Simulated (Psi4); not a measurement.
# BH3O (SMILES BO) at PBE0/6-311+G(d,p) (sweep point 7)

What is the vertical singlet–triplet gap of BH3O at PBE0/6-311+G** (sweep point 7)? 

The results are computed with Psi4 1.11.

4 further runs of the same task are left out: 4 set aside as unsound or not needed.

## Step 1: The structure to begin with

BH3O: 5 atoms, total charge 0, spin state singlet. As SMILES, `BO`. The coordinates come from a PBE0-D4/def2-TZVP relaxation.

Bond lengths: B1–O2 1.348 Å, B1–H3 1.196 Å, B1–H4 1.202 Å, O2–H5 0.961 Å. Angles: B1–O2–H5 113.5°, O2–B1–H3 116.8°, O2–B1–H4 120.7°, H3–B1–H4 122.5°.

## Step 2: The energy at PBE0/6-311+G(d,p) (sweep point 7)

File calc.dat:

```
memory 1600 mb

molecule {
  0 1
  B     -0.226600    -0.352800     0.074700
  O      0.413500     0.801800     0.345900
  H     -0.820300    -0.865500     0.977800
  H     -0.190600    -0.828900    -1.028100
  H      0.874000     1.171800    -0.411700
  units angstrom
  symmetry c1
}

set basis 6-311+G**
set puream true
set scf_type pk
set dft_radial_points 150
set dft_spherical_points 974

energy("pbe0")
```

Launch:

```console
$ psi4 -n 1 calc.dat calc.out
```

calc.out:

```text
[...]
  Running in c1 symmetry.
[...]
  Nuclear repulsion =   30.404687954616726
[...]
  Multiplicity = 1
[...]
  Nalpha       = 8
  Nbeta        = 8
[...]
    Number of basis functions: 62
[...]
   @RKS iter   1:  -101.65581985896482   -4.77289e-01   1.03243e-02 DIIS/ADIIS
[...]
   @RKS iter   7:  -101.81476074647189   -2.14602e-08   4.25819e-07 DIIS
[...]
    Orbital Energies [Eh]
    ---------------------
    Doubly Occupied:
       1A    -19.237924     2A     -6.802115     3A     -1.074959
       4A     -0.599265     5A     -0.479697     6A     -0.420576
       7A     -0.394976     8A     -0.326832
[...]
  @RKS Final Energy:  -101.81476074647189
   => Energetics <=
    Nuclear Repulsion Energy =             30.4046879546167261
    One-Electron Energy =                -198.3694670791491603
    Two-Electron Energy =                  76.5105696466152807
    DFT Exchange-Correlation Energy =     -10.3605512685547332
    Empirical Dispersion Energy =           0.0000000000000000
    VV10 Nonlocal Energy =                  0.0000000000000000
    Total Energy =                       -101.8147607464718902
[...]
 Multipole Moments:
 ------------------------------------------------------------------------------------
     Multipole            Electronic (a.u.)      Nuclear  (a.u.)        Total (a.u.)
 ------------------------------------------------------------------------------------
 L = 1.  Multiply by 2.5417464519 to convert [e a0] to [Debye]
 Dipole X            :          0.4358670           -0.1573340            0.2785330
 Dipole Y            :          0.8466074           -0.6718001            0.1748073
 Dipole Z            :          0.3083934           -0.8681921           -0.5597987
 Magnitude           :                                                    0.6492402
[...]
```

Run time: 13 s. Hardware: 1 thread of Intel Xeon 6975P-C (Granite Rapids), shared host; peak memory 0.89 GiB.

## Step 3: The triplet

File input.in:

```
memory 1600 MB

molecule {
  0 3
  B     -0.226600    -0.352800     0.074700
  O      0.413500     0.801800     0.345900
  H     -0.820300    -0.865500     0.977800
  H     -0.190600    -0.828900    -1.028100
  H      0.874000     1.171800    -0.411700
  symmetry c1
}

set basis 6-311+G**
set reference uks
set puream true
set scf_type pk
set dft_radial_points 150
set dft_spherical_points 974
set maxiter 150

e_tot, wfn = energy('pbe0', return_wfn=True)
```

Launch:

```console
$ psi4 -n 1 input.in input.out
```

input.out:

```text
[...]
  Running in c1 symmetry.
[...]
  Nuclear repulsion =   30.404687954616726
[...]
  Multiplicity = 3
[...]
  Nalpha       = 9
  Nbeta        = 7
[...]
    Number of basis functions: 62
[...]
   @UKS iter   1:  -101.42643712445687   -2.47907e-01   1.03485e-02 ADIIS/DIIS
[...]
   @UKS iter  10:  -101.60090253736097   -6.12307e-09   5.00995e-07 DIIS
[...]
   @S^2 Observed:                2.004698348E+00
[...]
    Orbital Energies [Eh]
    ---------------------
    Alpha Occupied:
       1A    -19.258174     2A     -6.797628     3A     -1.096493
       4A     -0.626306     5A     -0.540119     6A     -0.467178
       7A     -0.420509     8A     -0.398782     9A     -0.126861
    Alpha Virtual:
      10A     -0.010024    11A      0.023501    12A      0.035053
      13A      0.048406    14A      0.100886    15A      0.122686
      16A      0.158535    17A      0.177609    18A      0.198261
      19A      0.204603    20A      0.240273    21A      0.258418
      22A      0.359589    23A      0.376611    24A      0.382651
      25A      0.467600    26A      0.504968    27A      0.553281
[...]
  @UKS Final Energy:  -101.60090253736097
   => Energetics <=
    Nuclear Repulsion Energy =             30.4046879546167261
    One-Electron Energy =                -197.9505776246867583
    Two-Electron Energy =                  76.2529184131984721
    DFT Exchange-Correlation Energy =     -10.3079312804893934
    Empirical Dispersion Energy =           0.0000000000000000
    VV10 Nonlocal Energy =                  0.0000000000000000
    Total Energy =                       -101.6009025373609660
[...]
 Multipole Moments:
 ------------------------------------------------------------------------------------
     Multipole            Electronic (a.u.)      Nuclear  (a.u.)        Total (a.u.)
 ------------------------------------------------------------------------------------
 L = 1.  Multiply by 2.5417464519 to convert [e a0] to [Debye]
 Dipole X            :          0.4819528           -0.1573340            0.3246188
 Dipole Y            :          0.9149602           -0.6718001            0.2431601
 Dipole Z            :          0.2984694           -0.8681921           -0.5697227
 Magnitude           :                                                    0.6993483
[...]
```

It took 25 s on 1 thread of Intel Xeon 6975P-C (Granite Rapids), shared host; peak memory 0.89 GiB.

## Step 4: What came out

At PBE0/6-311+G** (sweep point 7):

| quantity | value |
| --- | --- |
| singlet: total energy | -101.81476 Eh |
| singlet: dipole moment | 1.65 D |
| singlet: HOMO energy | -8.89 eV |
| singlet: LUMO energy | -0.55 eV |
| singlet: HOMO–LUMO gap | 8.35 eV |
| triplet: total energy | -101.60090 Eh |
| triplet: dipole moment | 1.78 D |
| triplet: HOMO energy (highest over α and β) | -3.45 eV |
| triplet: ⟨S²⟩ | 2.005 |
| vertical energy of the triplet above the singlet | 5.819 eV |

What this shows: At this shape the triplet lies 5.82 eV (134 kcal/mol) above the singlet.
